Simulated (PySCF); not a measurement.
Level sweep

Species: C5H10O.
Atom-mapped SMILES: `[CH3:1][CH2:2]/[CH:3]=[CH:4]/[O:5][CH3:6]` (hydrogens: H7, H8, H9 on C1; H10, H11 on C2; H12 on C3; H13 on C4; H14, H15, H16 on C6)

Cartesian coordinates in Å at the PBE0-D3(BJ)/def2-SVP level; atoms count from 1:
```
atom  x, y, z in Å
C1    -2.6494    0.6782   -1.2982
C2    -2.3614    0.2780    0.1455
C3    -0.9062    0.3339    0.4959
C4    -0.2078   -0.7466    0.8715
O5     1.0941   -0.8280    1.1967
C6     1.8503    0.3466    1.1298
H7    -2.1438   -0.0002   -2.0029
H8    -3.7288    0.6551   -1.5153
H9    -2.2896    1.6985   -1.5080
H10   -2.7452   -0.7392    0.3335
H11   -2.9297    0.9433    0.8211
H12   -0.4149    1.3091    0.4141
H13   -0.6831   -1.7300    0.9535
H14    2.8771    0.0864    1.4175
H15    1.8560    0.7681    0.1081
H16    1.4650    1.1180    1.8214
```

PySCF, dipoles from the SCF density, polarisabilities from static response with core orbitals frozen. Isolated species at its PBE0-D3(BJ)/def2-SVP geometry (one conformer only).

The anisotropy is √(½[(α1 − α2)² + (α2 − α3)² + (α3 − α1)²]).

```
              level  μ (D)  α (au)  anisotropy (au)
      LDA/def2-SVPD  0.975   73.41            32.05
      PBE/def2-SVPD  0.924   72.42            31.84
    B3LYP/def2-SVPD  0.976   70.21            29.62
     PBE0/def2-SVPD  0.972   69.44            29.26
BHandHLYP/def2-SVPD  1.029   67.56            27.45
CAM-B3LYP/def2-SVPD  1.017   68.97            28.29
  wB97X-D/def2-SVPD  0.998   68.89            27.95
  LC-wPBE/def2-SVPD  1.029   67.13            27.32
       HF/def2-SVPD  1.060   65.20            25.19
        PBE0/6-31G*  0.975   57.71            31.24
       PBE0/6-31+G*  1.044   65.31            28.62
      PBE0/def2-SVP  0.992   60.07            29.64
   PBE0/aug-cc-pVDZ  0.926   71.32            29.65
     PBE0/def2-TZVP  0.912   67.66            30.28
```

The dipole runs from 0.91 D (PBE0/def2-TZVP) to 1.06 D (HF/def2-SVPD). No reference polarisability is at hand; against PBE0 in the largest diffuse basis at hand (aug-cc-pVDZ) the other PBE0 rows deviate by 6-31G* -19%, 6-31+G* -8%, def2-SVP -16%, def2-SVPD -3%, def2-TZVP -5%. In one basis (def2-SVPD) the functionals order the polarisability from HF (lowest) to LDA (highest), a spread of 13%. With PBE0 the polarisability is 61.81 au without diffuse functions (mean of 6-31G*, def2-SVP and def2-TZVP) and 68.69 au with them (mean of 6-31+G*, def2-SVPD and aug-cc-pVDZ).

Time and hardware: 14 timed runs behind this (inputs of 16 atoms) took 12 to 76 s of wall time each (median 42 s), on one thread (processor not recorded). Of these: TDDFT PBE0/6-31G*, 12 s; TDDFT PBE0/6-31+G*, 27 s; TDDFT PBE0/def2-SVPD, 41 s; TDDFT PBE0/def2-TZVP, 52 s; TDDFT PBE0/aug-cc-pVDZ, 58 s; TDDFT LC-wPBE/def2-SVPD, 76 s. The times give a sense of scale, and aren't a controlled comparison.
